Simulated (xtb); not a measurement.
xtb input (GFN2-xTB):

```bash
xtb mol.xyz --gfn 2 --sp --chrg 0 --uhf 2
```
mol.xyz:
```
3

O      0.02204159     1.10436371    -0.00118827
H     -0.92327012     1.31460394     0.01604549
Cl     0.04393750    -0.59703021    -0.00038467
```

End of the output:

```
         :::::::::::::::::::::::::::::::::::::::::::::::::::::
         ::                     SUMMARY                     ::
         :::::::::::::::::::::::::::::::::::::::::::::::::::::
         :: total energy              -8.904807547718 Eh    ::
         :: gradient norm              0.183705709255 Eh/a0 ::
         :: HOMO-LUMO gap              7.381513450997 eV    ::
         ::.................................................::
         :: SCC energy                -8.920980698811 Eh    ::
         :: -> isotropic ES            0.020939985232 Eh    ::
         :: -> anisotropic ES         -0.005349846852 Eh    ::
         :: -> anisotropic XC         -0.017223473401 Eh    ::
         :: -> dispersion             -0.000604399432 Eh    ::
         :: repulsion energy           0.016173151093 Eh    ::
         :: add. restraining           0.000000000000 Eh    ::
         :: total charge              -0.000000000000 e     ::
         :::::::::::::::::::::::::::::::::::::::::::::::::::::

           -------------------------------------------------
          |                Property Printout                |
           -------------------------------------------------

    * Orbital Energies and Occupations

         #    Occupation            Energy/Eh            Energy/eV
      -------------------------------------------------------------
         1        2.0000           -1.0780287             -29.3347
         2        2.0000           -0.7139306             -19.4270
         3        2.0000           -0.6034691             -16.4212
         4        2.0000           -0.5585278             -15.1983
         5        2.0000           -0.5261735             -14.3179
         6        1.9992           -0.4593249             -12.4989
         7        1.0008           -0.4458345             -12.1318
         8        1.0000           -0.2893574              -7.8738 (HOMO)
         9                         -0.0180917              -0.4923 (LUMO)
        10                         -0.0178203              -0.4849
Note: The following floating-point exceptions are signalling: IEEE_UNDERFLOW_FLAG IEEE_DENORMAL
normal termination of xtb
        11                         -0.0080211              -0.2183
        12                         -0.0026266              -0.0715
        13                          0.1158760               3.1531
        14                          0.1248527               3.3974
      -------------------------------------------------------------
                  HL-Gap            0.2712656 Eh            7.3815 eV
             Fermi-level           -0.3031521 Eh           -8.2492 eV

     #   Z          covCN         q      C6AA      α(0)
     1   8 O        1.733    -0.417    21.154     6.210
     2   1 H        0.811     0.308     0.697     1.311
     3  17 Cl       0.936     0.109    95.972    14.987

 Mol. C6AA /au·bohr⁶  :        230.784499
 Mol. C8AA /au·bohr⁸  :       7509.228454
 Mol. α(0) /au        :         22.508642

Wiberg/Mayer (AO) data.
largest (>0.10) Wiberg bond orders for each atom

 ---------------------------------------------------------------------------
     #   Z sym  total        # sym  WBO       # sym  WBO       # sym  WBO
 ---------------------------------------------------------------------------
     1   8 O    2.039 --     3 Cl   1.145     2 H    0.894
     2   1 H    0.905 --     1 O    0.894
     3  17 Cl   1.157 --     1 O    1.145
 ---------------------------------------------------------------------------

Topologies differ in total number of bonds
Writing topology from bond orders to xtbtopo.mol

molecular dipole:
                 x           y           z       tot (Debye)
 q only:       -0.545      -0.229       0.010
   full:       -0.638       0.536       0.011       2.117
molecular quadrupole (traceless):
                xx          xy          yy          xz          yz          zz
 q only:        0.825      -2.070      -0.246      -0.024       0.038      -0.579
  q+dip:        2.206      -2.831      -2.522      -0.033       0.054       0.316
   full:        1.457      -2.927      -2.165      -0.012       0.056       0.708

           -------------------------------------------------
          | TOTAL ENERGY               -8.904807547718 Eh   |
          | GRADIENT NORM               0.183705709255 Eh/α |
          | HOMO-LUMO GAP               7.381513450997 eV   |
           -------------------------------------------------

------------------------------------------------------------------------
------------------------------------------------------------------------
 total:
 SCF:
```
